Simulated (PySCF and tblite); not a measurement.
¹³C shifts against TMS: measured, and computed as averages over conformers at 298.15 K (GIAO WP04/pcSseg-1 (IEF-PCM, chloroform); weights B3LYP-D3(BJ)/def2-TZVP (IEF-PCM, chloroform) // PBE0-D3(BJ)/def2-SVP; PySCF, tblite).

| molecule | atom | computed (ppm) | measured (ppm) |
| --- | --- | --- | --- |
| [CH3:1][CH2:2][C:3](=[O:4])[OH:5] | C1 | 12.9 | 9.6 |
| [CH3:1][O:2][CH:3]1[CH2:4][CH2:5][CH2:6][CH2:7]1 | C5/C6 | 29.6 | 23.1 |
| [CH3:1][CH2:2][C:3](=[O:4])[OH:5] | C2 | 31.2 | ? |
| [CH3:1][O:2][CH:3]1[CH2:4][CH2:5][CH2:6][CH2:7]1 | C4/C7 | 35.7 | 31.4 |
| [CH3:1][O:2][c:3]1[cH:4][cH:5][cH:6][cH:7][cH:8]1 | C1 | 56.8 | 55.1 |
| [CH3:1][O:2][CH:3]1[CH2:4][CH2:5][CH2:6][CH2:7]1 | C3 | 86.4 | 82.2 |
| [CH3:1][O:2][c:3]1[cH:4][cH:5][cH:6][cH:7][cH:8]1 | C4/C8 | 118.9 | 113.9 |
| [CH3:1][O:2][c:3]1[cH:4][cH:5][cH:6][cH:7][cH:8]1 | C6 | 125.8 | 120.7 |
| [CH3:1][O:2][c:3]1[cH:4][cH:5][cH:6][cH:7][cH:8]1 | C5/C7 | 135.4 | 129.5 |
| [NH2:1][c:2]1[cH:3][cH:4][c:5]([F:6])[cH:7][cH:8]1 | C5 | 163.7 | 156.69 |
| [CH3:1][O:2][c:3]1[cH:4][cH:5][cH:6][cH:7][cH:8]1 | C3 | 166.4 | 159.6 |

Problem. Fit a straight line to the complete rows and predict the measured shift of C2 in CCC(=O)O.

Solution. measured = -3.31 + 0.982·computed (10 points, rms 1.3 ppm, correlation 1.000). At 31.2 this gives 27.3 ppm; the measured value is 28.5 ppm, so the fit is off by 1.2.

Measured: Pretsch, Buehlmann, Badertscher, Structure Determination of Organic Compounds, 4th ed. (2009) (not stated per compound (mostly CDCl3 or CCl4)); Stadelmann, Balmer, Riniker, Ebert, PCCP 2022 (CDCl3); Viesser, Ducati, Tormena, Autschbach, PCCP 2018 (ESI) (CDCl3).

For scale, the study of CCC(=O)O took 56 s on 1 thread of Arm Neoverse V2, on a host shared with other jobs (rough), launched as `OMP_NUM_THREADS=1 python ens_run.py task.json out`.
